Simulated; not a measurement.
Input:

Input:
```yaml
crystal:
  periodic: [false, false, false]
  atoms:
    - {symbol: C, position_ang: [-0.02656740, -0.39643901, 0.74037214]}
    - {symbol: N, position_ang: [-0.04025319, 0.87186173, 0.00009760]}
    - {symbol: C, position_ang: [-0.04739019, -0.39723479, -0.73890413]}
    - {symbol: H, position_ang: [0.88684478, 1.28341918, -0.01317394]}
    - {symbol: H, position_ang: [-0.93332050, -0.60983971, 1.29271705]}
    - {symbol: H, position_ang: [-0.96932769, -0.61121579, -1.26527787]}
    - {symbol: H, position_ang: [0.88822522, -0.70100522, 1.23593203]}
    - {symbol: H, position_ang: [0.85309603, -0.70234775, -1.25968851]}
basis:
  gaussian:
    orbitals: def2-TZVP
hamiltonian:
  xc: {name: HF}
relax: {f_tol: 0.003, max_steps: 100}
```

Q: Predict the final energy.

A: -133.09319 Eh (HF/def2-TZVP). The basis has 123 functions.
